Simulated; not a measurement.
## Molecular dynamics of CH4BCl

Input file:

```yaml
crystal:
  periodic: [false, false, false]
  atoms:
    - { symbol: B, position_ang: [0.002932, -0.032683, -0.039048] }
    - { symbol: H, position_ang: [-0.049567, -0.291526, 1.137055] }
    - { symbol: C, position_ang: [1.347772, 0.016468, -0.821417] }
    - { symbol: H, position_ang: [1.831901, -0.976533, -0.753883] }
    - { symbol: H, position_ang: [1.261322, 0.299082, -1.880108] }
    - { symbol: H, position_ang: [2.045011, 0.708539, -0.313616] }
    - { symbol: Cl, position_ang: [-1.545071, 0.276554, -0.824782] }
basis:
  gaussian: { orbitals: def2-SVP }
hamiltonian:
  xc: b3lyp
  dispersion: d4
md:
  timestep: 0.25
  n_steps: 500
  ensemble: nvt_nose_hoover
  temperature: 400.0
  initial_velocities: maxwell_boltzmann
  seed: 616337
```

Launched with:

```bash
$ dft run input.yaml --threads 1 --pin off --max-ram 2048MiB --backend cpu --events-out ev --progress --plain --runs-dir out
```

It starts from a relaxed structure.

Output, in part (step lines, the closing report, with atoms numbered from 0):

```
md step     0: t =     0.00 fs  T =   400.0 K  F+E_penalty+E_count = -14297.79291742 eV  E_kin = 0.258520 eV  conserved = -14297.53439742 eV  (23 SCF iters)
md step     1: t =     0.25 fs  T =   397.3 K  F+E_penalty+E_count = -14297.79116312 eV  E_kin = 0.256777 eV  conserved = -14297.53438575 eV  (22 SCF iters)
md step     2: t =     0.50 fs  T =   389.7 K  F+E_penalty+E_count = -14297.78622089 eV  E_kin = 0.251856 eV  conserved = -14297.53436443 eV  (22 SCF iters)
md step     3: t =     0.75 fs  T =   377.6 K  F+E_penalty+E_count = -14297.77840780 eV  E_kin = 0.244072 eV  conserved = -14297.53433550 eV  (22 SCF iters)
md step     4: t =     1.00 fs  T =   361.8 K  F+E_penalty+E_count = -14297.76816452 eV  E_kin = 0.233864 eV  conserved = -14297.53430129 eV  (21 SCF iters)
md step     5: t =     1.25 fs  T =   343.1 K  F+E_penalty+E_count = -14297.75601914 eV  E_kin = 0.221756 eV  conserved = -14297.53426417 eV  (21 SCF iters)
md step     6: t =     1.50 fs  T =   322.3 K  F+E_penalty+E_count = -14297.74254960 eV  E_kin = 0.208325 eV  conserved = -14297.53422626 eV  (21 SCF iters)
md step     7: t =     1.75 fs  T =   300.4 K  F+E_penalty+E_count = -14297.72834793 eV  E_kin = 0.194161 eV  conserved = -14297.53418994 eV  (21 SCF iters)
[... lines left out ...]
md step   497: t =   124.25 fs  T =   180.3 K  F+E_penalty+E_count = -14297.53246967 eV  E_kin = 0.116497 eV  conserved = -14297.53393759 eV  (21 SCF iters)
md step   498: t =   124.50 fs  T =   196.0 K  F+E_penalty+E_count = -14297.54235257 eV  E_kin = 0.126670 eV  conserved = -14297.53395070 eV  (25 SCF iters)
md step   499: t =   124.75 fs  T =   215.5 K  F+E_penalty+E_count = -14297.55463995 eV  E_kin = 0.139263 eV  conserved = -14297.53397560 eV  (21 SCF iters)
md step   500: t =   125.00 fs  T =   238.1 K  F+E_penalty+E_count = -14297.56893182 eV  E_kin = 0.153885 eV  conserved = -14297.53401058 eV  (25 SCF iters)
Total energy: -14297.56913375 eV, -525.4259744250 hartree
Atom 0 at     0.010487    -0.016378     0.044119 Å, force    -0.119812     0.742251    -2.881732 eV/Å
Atom 1 at     0.086994    -0.072620     1.178623 Å, force    -0.425534    -0.330008     1.824238 eV/Å
Atom 2 at     1.307093     0.007369    -0.838877 Å, force    -0.221967     1.148901     0.015613 eV/Å
Atom 3 at     1.629705    -1.016502    -1.062606 Å, force     0.214510    -0.149148    -0.222136 eV/Å
Atom 4 at     1.209965     0.645552    -1.760901 Å, force    -0.101834    -0.862136     0.385064 eV/Å
Atom 5 at     2.085338     0.506811    -0.240313 Å, force     0.318775    -0.287130     0.100801 eV/Å
Atom 6 at    -1.531412     0.265461    -0.842105 Å, force     0.335862    -0.262729     0.778152 eV/Å
Dipole moment:     0.243378    -0.048573     0.037510 e Å
```

The steps, from the saved trajectory:

```tsv
time (fs)	T (K)	potential energy less start (eV)	conserved less start (meV/atom)
0	400	0.000	0.00
4	162	0.154	0.04
8	115	0.185	0.04
12	243	0.102	0.01
16	176	0.146	0.04
20	236	0.109	0.02
24	235	0.110	0.03
28	155	0.164	0.03
32	179	0.149	0.02
36	253	0.104	0.04
40	245	0.112	0.03
44	155	0.171	0.03
48	152	0.175	0.04
52	254	0.112	0.03
56	248	0.120	0.04
60	267	0.112	0.03
64	235	0.137	0.02
68	87	0.235	0.05
72	231	0.145	0.03
76	368	0.063	0.01
80	170	0.196	0.05
84	184	0.192	0.03
88	281	0.134	0.03
92	260	0.155	0.04
96	281	0.147	0.03
100	217	0.195	0.05
104	219	0.200	0.04
108	277	0.168	0.03
112	349	0.131	0.06
116	361	0.134	0.04
120	158	0.270	0.05
124	169	0.268	0.07
```

The run went to its last step. The conserved energy stayed within 0.066 meV per atom of its start (net change 0.055 meV per atom), so the integration is sound. The mean temperature of the second half is 40 % below the set value. A run of 0.12 ps of so small a system gives no equilibrium averages.

The same pairs are bonded in the first frame and the last. Pairs count as bonded within 1.25 times the sum of covalent radii (0.12 Å more for H–H).

Last frame:

```xyz
7
Properties=species:S:1:pos:R:3
B 0.011 -0.016 0.044
H 0.087 -0.073 1.179
C 1.307 0.007 -0.839
H 1.630 -1.016 -1.063
H 1.210 0.646 -1.761
H 2.085 0.507 -0.240
Cl -1.531 0.266 -0.842
```

Run time: 13 min on 1 thread of Arm Neoverse V1 (shared host), peak memory 0.12 GiB.
